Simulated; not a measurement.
## C5H9S (charge +1), SMILES C=C[CH+]CSC: a ranking of conformers, step by step

Program: an electronic-structure code through its Python package.

Run as a notebook:

**Cell 1**
```python
import dft as az
from rdkit import Chem
from rdkit.Chem import AllChem

rd = Chem.AddHs(Chem.MolFromSmiles('C=C[CH+]CSC'))
ids = list(AllChem.EmbedMultipleConfs(rd, numConfs=20, randomSeed=360, pruneRmsThresh=0.4))
field = [energy for _, energy in AllChem.MMFFOptimizeMoleculeConfs(rd)]
distinct = {round(e, 2): i for i, e in zip(ids, field)}
chosen = sorted(distinct.items())[:4]
found = []
for force_field, index in chosen:
    geometry = az.Crystal.molecule()
    for atom, xyz in zip(rd.GetAtoms(), rd.GetConformer(index).GetPositions()):
        geometry = geometry.atom(atom.GetSymbol(), xyz.round(5).tolist())
    calc = geometry.calculation()
    calc = calc.basis(gaussian='def2-SVP').functional('pbe0')
    calc = calc.charge(1)
    found.append(calc.run().report['free_energy_ev'])
print('conformer   MMFF (kcal/mol)   this level (eV)')
for (force_field, index), e in zip(chosen, found):
    print(f'{index:9d} {force_field - chosen[0][0]:17.2f} {(e - min(found)):17.3f}')
```
Output:
```text
conformer   MMFF (kcal/mol)   this level (eV)
       11              0.00             0.000
        4              0.59             0.255
        8              0.62             0.044
       13              0.87             0.291
```

What to keep in mind:
- These settings explore the input space; basis and method may be short of convergence.
- The conformers keep their force-field geometries.
- The whole script took 27 s on 1 thread of Arm Neoverse V1 (shared host), peak memory 0.44 GiB.
